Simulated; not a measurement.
Li2, closed-shell singlet (the spin of the measured ground state), most abundant isotopes (7.0160 and 7.0160 u). Constants from fifth-degree fits in 1/R to seven points on the lowest solution found; no spin–orbit coupling, no relativity up to Kr; ω_e x_e and α_e move by some per cent with the fit.

Correlated levels freeze the inner cores; with def2 sets outer-core shells near the valence are correlated too.

The values were computed with an electronic-structure code (Gaussian basis) for Hartree–Fock, density functionals and correlated methods. Each number belongs to the level named beside it.

Total energies (hartree; each atom in its lowest state at that level) and vibrational constants (cm⁻¹):

```json
[
 {"level": "PBE/def2-TZVPP", "E(Li2) at r_e": "-14.955371", "E(Li)": "-7.461919", "ω_e": "330", "ω_e x_e": "2.4"},
 {"level": "B3LYP/def2-TZVPP", "E(Li2) at r_e": "-15.018207", "E(Li)": "-7.492798", "ω_e": "340", "ω_e x_e": "2.4"},
 {"level": "wB97M-V/def2-TZVPP", "E(Li2) at r_e": "-14.981706", "E(Li)": "-7.472067", "ω_e": "371", "ω_e x_e": "2.5"},
 {"level": "CCSD(T)/def2-QZVPP", "E(Li2) at r_e": "-14.974252", "E(Li)": "-7.467933", "ω_e": "349", "ω_e x_e": "2.5"}
]
```

Question: Work out D_e and D₀ in eV.

Answer: 
D_e = E(Li) + E(Li) − E(molecule), times 27.2114 eV; D₀ = D_e − (ω_e/2 − ω_e x_e/4)/8065.54.
- PBE/def2-TZVPP: D_e = 0.858, zero point 0.020, D₀ = 0.838 eV, -0.20 eV from the measured value
- B3LYP/def2-TZVPP: D_e = 0.887, zero point 0.021, D₀ = 0.866 eV, -0.17 eV from the measured value
- wB97M-V/def2-TZVPP: D_e = 1.022, zero point 0.023, D₀ = 0.999 eV, -0.04 eV from the measured value
- CCSD(T)/def2-QZVPP: D_e = 1.045, zero point 0.022, D₀ = 1.023 eV, -0.01 eV from the measured value
Measured D₀ = 1.035 eV [from 0 K enthalpies of formation in NIST CCCBDB]; it holds the spin–orbit terms that these runs lack.

Doubts at one or more of the structures used: a restricted determinant that unrestricted orbitals would lower (CCSD(T)/def2-QZVPP).

The program is a first-principles code.
